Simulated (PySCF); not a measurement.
**triplet C4H6: levels of theory compared**

Aim: a comparison of 6 runs (U-r2SCAN/def2-SVP, U-revPBE/def2-SVP, UM06-L/def2-SVP, USVWN5/def2-SVP, UTPSS/def2-SVP, UCCSD(T)/def2-SVP) of triplet C4H6. The job is set up through a Python script.

The calculation is run with PySCF 2.14.0.

## 1. The system as given

C4H6: 10 atoms, total charge 0, spin state triplet. SMILES of the parent species: `C1=CCC1`. The coordinates come from a PBE0-D4/def2-TZVP relaxation. That shape belongs to the parent species and isn't relaxed for this state.

Bond lengths: C1–C2 1.334 Å, C2–C3 1.508 Å, C1–C4 1.508 Å, C3–C4 1.558 Å, C1–H5 1.084 Å, C2–H6 1.084 Å, C3–H7 1.093 Å, C3–H8 1.094 Å, C4–H9 1.093 Å, C4–H10 1.094 Å. Some angles: C1–C2–C3 94.3°, C2–C1–C4 94.3°, C2–C3–C4 85.7°, C1–C4–C3 85.7°, C1–C2–H6 133.5°, C3–C2–H6 132.2°, C2–C1–H5 133.5°, C4–C1–H5 132.2°, C2–C3–H7 115.8°, C2–C3–H8 115.8°.

## 2. A single-point energy at U-r2SCAN/def2-SVP (run 1)

The input, calc.py:

```python
from pyscf import gto, dft

mol = gto.M(
    atom='''
C       -0.330000       1.010500      -0.386400
C       -1.095000       0.121800       0.249600
C        0.015700      -0.884200       0.415100
C        0.909300       0.154000      -0.327900
H       -0.516400       1.994800      -0.800900
H       -2.137500       0.111500       0.547000
H       -0.118800      -1.833400      -0.110700
H        0.317500      -1.095900       1.444600
H        1.737300       0.553600       0.264000
H        1.301000      -0.184000      -1.291300
''',
    spin=2,
    basis='def2-svp',
    verbose=3,
    max_memory=1860,
)

mf = dft.UKS(mol, xc='r2scan')
mf.conv_tol = 1e-10
mf.grids.level = 5
mf.kernel()
if not mf.converged:
    mf = mf.newton().run(mf.mo_coeff, mf.mo_occ)

e_final = mf.e_tot
print('E(%s) = %.9f' % ('R2SCAN', e_final))
```

Started as:

```
$ OMP_NUM_THREADS=1 python calc.py
```

What it wrote:

```text
WARN: HOMO -0.0853972840500128 >= LUMO -0.311864919832914

WARN: HOMO -9.09696137552096e-05 >= LUMO -0.0965830942237438

WARN: HOMO -0.066255311786938 >= LUMO -0.159814630737203

WARN: HOMO -0.0710675001716887 >= LUMO -0.154628645358577

WARN: HOMO -0.0711598082648757 >= LUMO -0.152596465050879

WARN: HOMO -0.0712476822788046 >= LUMO -0.152426297162223

WARN: HOMO -0.0712470195895785 >= LUMO -0.152418366335187

WARN: HOMO -0.0712605698554838 >= LUMO -0.152427665111563

WARN: HOMO -0.0712541262517297 >= LUMO -0.152421998586074

WARN: HOMO -0.0712557416413611 >= LUMO -0.152423403260606

WARN: HOMO -0.0712555224356639 >= LUMO -0.152423014397069

converged SCF energy = -155.603954685545  <S^2> = 2.0117661  2S+1 = 3.0078338
E(R2SCAN) = -155.603954686
```

Run time: 76 s. Hardware: 1 thread of Arm Neoverse V1, shared host; peak memory 0.5 GiB.

## 3. The energy at U-revPBE/def2-SVP (run 2)

The input, calc.py:

```python
from pyscf import gto, dft

mol = gto.M(
    atom=[
    ('C', (-0.330000, 1.010500, -0.386400)),
    ('C', (-1.095000, 0.121800, 0.249600)),
    ('C', (0.015700, -0.884200, 0.415100)),
    ('C', (0.909300, 0.154000, -0.327900)),
    ('H', (-0.516400, 1.994800, -0.800900)),
    ('H', (-2.137500, 0.111500, 0.547000)),
    ('H', (-0.118800, -1.833400, -0.110700)),
    ('H', (0.317500, -1.095900, 1.444600)),
    ('H', (1.737300, 0.553600, 0.264000)),
    ('H', (1.301000, -0.184000, -1.291300)),
],
    basis='def2-svp',
    verbose=4,
    spin=2,
    max_memory=1860,
)

myscf = dft.UKS(mol, xc='revpbe')
myscf.conv_tol = 1e-10
myscf.grids.level = 5
myscf.kernel()
if not myscf.converged:
    myscf = myscf.newton().run(myscf.mo_coeff, myscf.mo_occ)

energy = myscf.e_tot
print('Final energy', energy)
```

Started as:

```
$ OMP_NUM_THREADS=1 python calc.py
```

What it wrote:

```text
PySCF version 2.14.0

[... 61 lines left out ...]
[... the frontier-level lines of each cycle are left out ...]
[... 11 lines left out ...]
[... 11 lines left out ...]
[... 11 lines left out ...]
[... 11 lines left out ...]
[... 1 line left out ...]
cycle= 9 E= -155.65538401574  delta_E= -3.11e-10  |g|= 4.13e-06  |ddm|= 4.34e-05


cycle= 10 E= -155.655384015752  delta_E= -1.13e-11  |g|= 8.65e-07  |ddm|= 9.78e-06


Extra cycle  E= -155.655384015751  delta_E= 2.27e-13  |g|= 6.38e-07  |ddm|= 3.3e-06
converged SCF energy = -155.655384015751  <S^2> = 2.0068602  2S+1 = 3.00457
Final energy -155.65538401575148
```

It took 31 s on 1 thread of Arm Neoverse V1, shared host; peak memory 0.45 GiB.

Runs 3 to 5 aren't shown in full; the table further down has their settings and results.

## 4. The energy at UCCSD(T)/def2-SVP (run 6)

Edit calc.py of step 3 so:

```diff
@@ -1,2 +1,2 @@
-from pyscf import gto, dft
+from pyscf import gto, scf, cc
 
@@ -16,3 +16,4 @@
     basis='def2-svp',
-    verbose=4,
+    charge=0,
+    verbose=3,
     spin=2,
@@ -21,5 +22,4 @@
 
-myscf = dft.UKS(mol, xc='revpbe')
+myscf = scf.UHF(mol)
 myscf.conv_tol = 1e-10
-myscf.grids.level = 5
 myscf.kernel()
@@ -28,3 +28,6 @@
 
-energy = myscf.e_tot
-print('Final energy', energy)
+mycc = cc.CCSD(myscf, frozen=4)
+mycc.kernel()
+e_t = mycc.ccsd_t()
+etot = mycc.e_tot + e_t
+print('E = %.10f Eh' % etot)
```

Started as:

```
$ OMP_NUM_THREADS=1 python calc.py
```

What it wrote:

```text
WARN: HOMO 0.0635346608357694 >= LUMO -0.248437751103225

converged SCF energy = -154.662210646403  <S^2> = 2.0232463  2S+1 = 3.0154577
E(UCCSD) = -155.2081024309362  E_corr = -0.5458917845333844
UCCSD(T) correction = -0.0163369658449217
E = -155.2244393968 Eh
```

Wall time 2.9 min (1 thread of Arm Neoverse V1, shared host); peak memory 2 GiB.

## 5. The series

| run | level | integration grid | frozen core orbitals | energy (Eh) | dipole moment (D) of the reference | HOMO energy (eV) | ⟨S²⟩ | wall time |
| --- | --- | --- | --- | --- | --- | --- | --- | --- |
| 1 | U-r2SCAN/def2-SVP | 5 | – | -155.603955 | 0.43 | -1.94 | 2.012 | 76 s |
| 2 | U-revPBE/def2-SVP | 5 | – | -155.655384 | 0.47 | -1.50 | 2.007 | 31 s |
| 3 | UM06-L/def2-SVP | 5 | – | -155.678912 | 0.45 | -1.72 | 2.012 | 83 s |
| 4 | USVWN5/def2-SVP | 5 | – | -154.219041 | 0.61 | -1.39 | 2.004 | 20 s |
| 5 | UTPSS/def2-SVP | 5 | – | -155.735374 | 0.43 | -1.66 | 2.009 | 78 s |
| 6 | UCCSD(T)/def2-SVP | – | 4 | -155.224439 | 0.21 | -6.12 | 2.023 | 2.9 min |

## 6. Summary of results

| quantity | value |
| --- | --- |
| run 6: total energy | -155.22444 Eh |
| run 6: dipole moment (Hartree–Fock density) | 0.21 D |
| run 6: HOMO energy (Hartree–Fock orbitals) (highest over α and β) | -6.12 eV |
| run 6: LUMO energy (Hartree–Fock orbitals) (lowest over α and β) | 1.54 eV |
| run 6: correlation energy (4 core orbitals frozen) | -562.2 mEh |
| run 6: (T) correction | -16.34 mEh |
| run 6: ⟨S²⟩ of the reference determinant | 2.023 |
| run 6: T1 diagnostic | 0.011 |

In words: Over runs 1, 2, 3, 4, 5 the dipole moment (its size) runs from 0.43 D (U-r2SCAN/def2-SVP) to 0.61 D (USVWN5/def2-SVP). Totals of different functionals can't be ranked against each other. All runs together took 7.7 min, the longest 2.9 min.
